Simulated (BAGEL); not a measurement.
**C2Cl2O2 (oxalyl chloride): HF/STO-3G (density fitting with qzvpp-jkfit)**

What is the energy change on altering one bond length of C2Cl2O2 (oxalyl chloride) at HF/STO-3G (density fitting with qzvpp-jkfit)? 

The calculation is run with BAGEL 1.2.2.

1 further run of the same task is left out (it didn't finish).

## 1. Starting point

C2Cl2O2: 6 atoms, total charge 0, spin state singlet. SMILES: `O=C(Cl)C(=O)Cl`. The coordinates come from a GFN2-xTB relaxation. This is one conformer, not always the lowest.

Bond lengths: O1–C2 1.184 Å, C2–Cl3 1.732 Å, C2–C4 1.532 Å, C4–O5 1.185 Å, C4–Cl6 1.732 Å. Angles: O1–C2–Cl3 123.6°, O1–C2–C4 125.9°, Cl3–C2–C4 110.5°, C2–C4–O5 125.9°, C2–C4–Cl6 110.5°, O5–C4–Cl6 123.6°.

## 2. A single-point energy at HF/STO-3G (density fitting with qzvpp-jkfit)

The input, hf.json:

```json
{ "bagel": [

{
  "title": "molecule",
  "basis": "sto-3g",
  "df_basis": "qzvpp-jkfit",
  "angstrom": "true",
  "geometry": [
    { "atom": "O", "xyz": [   -0.670180,    0.059580,   -1.613040 ] },
    { "atom": "C", "xyz": [   -0.362030,   -0.380690,   -0.557540 ] },
    { "atom": "Cl", "xyz": [   -0.684020,   -2.010680,   -0.068200 ] },
    { "atom": "C", "xyz": [    0.363500,    0.380170,    0.556770 ] },
    { "atom": "O", "xyz": [    0.683120,   -0.063730,    1.607450 ] },
    { "atom": "Cl", "xyz": [    0.669620,    2.015350,    0.074560 ] }
  ]
},
{
  "title": "hf"
},
{
  "title": "print",
  "file": "orbitals.molden",
  "orbitals": "true"
}

]}
```

Started as:

```sh
$ BAGEL_NUM_THREADS=1 BAGEL hf.json > hf.out
```

Log:

```text
* using 1 threads per process

  ===============================================================
  ===============================================================

  *** Geometry ***

  { "atom" : "O", "xyz" : [     -1.266457,      0.112590,     -3.048204 ] },
  { "atom" : "C", "xyz" : [     -0.684138,     -0.719400,     -1.053598 ] },
  { "atom" : "Cl", "xyz" : [     -1.292610,     -3.799635,     -0.128879 ] },
  { "atom" : "C", "xyz" : [      0.686915,      0.718417,      1.052143 ] },
  { "atom" : "O", "xyz" : [      1.290910,     -0.120432,      3.037640 ] },
  { "atom" : "Cl", "xyz" : [      1.265398,      3.808460,      0.140898 ] },

  Number of auxiliary basis functions:      560

  Since a DF basis is specified, we compute 2- and 3-index integrals:
    o Being stored without compression. Storage requirement is 0.006 GB

  Number of basis functions:       38
  Number of electrons      :       62

    * METHOD: MOLECULE                             0.20

  *** RHF ***

  === Nuclear Repulsion ===
   329.6781059071

      * DIIS with orbital gradients will be used.

  === RHF iteration (sto-3g) ===
      0      -1131.21577732          0.03138776           0.04
      1      -1131.35643137          0.02759143           0.03
      2      -1131.59290860          0.00194011           0.03
      3      -1131.59722019          0.00090697           0.03
      4      -1131.59845319          0.00017592           0.03
      5      -1131.59848793          0.00002610           0.03
      6      -1131.59848855          0.00000703           0.03
      7      -1131.59848861          0.00000172           0.03
      8      -1131.59848861          0.00000047           0.03
      9      -1131.59848861          0.00000016           0.03
     10      -1131.59848861          0.00000010           0.03
     11      -1131.59848861          0.00000003           0.03
     12      -1131.59848861          0.00000002           0.03
     13      -1131.59848861          0.00000001           0.03
    * SCF iteration converged.

    * Permanent dipole moment:
           (   -0.001553,     0.000625,     0.000877) a.u.

    * METHOD: HF                                   0.57

    * METHOD: PRINT                                0.00

  ===============================================================
```

It took 0.95 s on 1 thread of Arm Neoverse V2, shared host.

## 3. The distorted shape at the same level

The input, hf.json:

```json
{ "bagel": [

{
  "title": "molecule",
  "basis": "sto-3g",
  "df_basis": "qzvpp-jkfit",
  "angstrom": true,
  "geometry": [
    { "atom": "O", "xyz": [      -0.718118,       0.126158,      -1.770624 ] },
    { "atom": "C", "xyz": [      -0.409968,      -0.314112,      -0.715124 ] },
    { "atom": "Cl", "xyz": [      -0.731958,      -1.944102,      -0.225784 ] },
    { "atom": "C", "xyz": [       0.315562,       0.446748,       0.399186 ] },
    { "atom": "O", "xyz": [       0.683120,      -0.063730,       1.607450 ] },
    { "atom": "Cl", "xyz": [       0.621682,       2.081928,      -0.083024 ] }
  ]
},

{
  "title": "hf"
},

{
  "title": "print",
  "file": "orbitals.molden",
  "orbitals": true
}

]}
```

Started as:

```sh
$ BAGEL_NUM_THREADS=1 BAGEL hf.json > hf.out
```

Log:

```text
* using 1 threads per process

  ===============================================================
  ===============================================================

  *** Geometry ***

  { "atom" : "O", "xyz" : [     -1.357046,      0.238404,     -3.345994 ] },
  { "atom" : "C", "xyz" : [     -0.774727,     -0.593586,     -1.351389 ] },
  { "atom" : "Cl", "xyz" : [     -1.383200,     -3.673820,     -0.426670 ] },
  { "atom" : "C", "xyz" : [      0.596326,      0.844231,      0.754352 ] },
  { "atom" : "O", "xyz" : [      1.290910,     -0.120432,      3.037640 ] },
  { "atom" : "Cl", "xyz" : [      1.174809,      3.934274,     -0.156893 ] },

  Number of auxiliary basis functions:      560

  Since a DF basis is specified, we compute 2- and 3-index integrals:
    o Being stored without compression. Storage requirement is 0.006 GB

  Number of basis functions:       38
  Number of electrons      :       62

    * METHOD: MOLECULE                             0.20

  *** RHF ***

  === Nuclear Repulsion ===
   323.6860273413

      * DIIS with orbital gradients will be used.

  === RHF iteration (sto-3g) ===
      0      -1131.08216778          0.03537087           0.04
      1      -1131.05580440          0.04089756           0.03
      2      -1131.55403893          0.00294773           0.03
      3      -1131.55993371          0.00164830           0.03
      4      -1131.56206903          0.00063970           0.03
      5      -1131.56269824          0.00023184           0.03
      6      -1131.56275636          0.00007205           0.03
      7      -1131.56276288          0.00002953           0.03
      8      -1131.56276387          0.00001309           0.03
      9      -1131.56276406          0.00000486           0.03
     10      -1131.56276409          0.00000226           0.03
     11      -1131.56276409          0.00000088           0.03
     12      -1131.56276409          0.00000034           0.03
     13      -1131.56276409          0.00000016           0.03
     14      -1131.56276410          0.00000007           0.03
     15      -1131.56276410          0.00000003           0.03
     16      -1131.56276410          0.00000002           0.04
     17      -1131.56276410          0.00000001           0.03
     18      -1131.56276410          0.00000001           0.03
    * SCF iteration converged.

    * Permanent dipole moment:
           (   -0.012302,    -0.093534,     0.044186) a.u.

    * METHOD: HF                                   0.74

    * METHOD: PRINT                                0.00

  ===============================================================
```

Wall time 1.1 s (1 thread of Arm Neoverse V2, shared host).

## 4. Outcome

At HF/STO-3G (density fitting with qzvpp-jkfit):

| quantity | value |
| --- | --- |
| first shape: total energy | -1131.59849 Eh |
| first shape: dipole moment | 0.00 D |
| first shape: HOMO energy | -10.40 eV |
| first shape: LUMO energy | 3.84 eV |
| first shape: HOMO–LUMO gap | 14.24 eV |
| distorted shape: total energy | -1131.56276 Eh |
| distorted shape: dipole moment | 0.26 D |
| distorted shape: HOMO energy | -10.66 eV |
| distorted shape: LUMO energy | 3.02 eV |
| distorted shape: HOMO–LUMO gap | 13.68 eV |
| energy change with the C4–O5 bond stretched from 1.185 to 1.362 Å | 0.972 eV |

What this shows: With the C4–O5 bond stretched from 1.185 to 1.362 Å the energy rises by 0.97 eV (93.8 kJ/mol). The first shape isn't relaxed at this level, so the change isn't measured from a minimum. The minimal basis adds a large error of its own.
